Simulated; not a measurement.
Results of HSE06 (PAW) for diamond.

An unreconstructed slab of the (110) face, held at its r²SCAN geometry and not relaxed further under HSE06, has 16 atoms, two equal faces of 8.963 Å² each and an energy of -4007.5313 eV. A bulk cell of 4 atoms with the same orientation and in-plane k mesh has -1003.5404 eV. Energies are extrapolated to zero smearing.

Settings: plane-wave cutoff 500 eV, 6×8×1 k mesh (along the axes of the cell as run), gaussian smearing 0.02 eV, scalar-relativistic PAW data made under PBE.

Worked out: γ = (E_slab − N E_bulk per atom)/2A = [-4007.5313 − 16 × (-1003.5404/4)]/(2 × 8.963) = 0.3699 eV/Å². With 16.022 J/m² per eV/Å² this is 5.93 J/m², or 3.32 eV per surface cell and face.

Note: the run warned that its exchange threshold was loose for the stress.
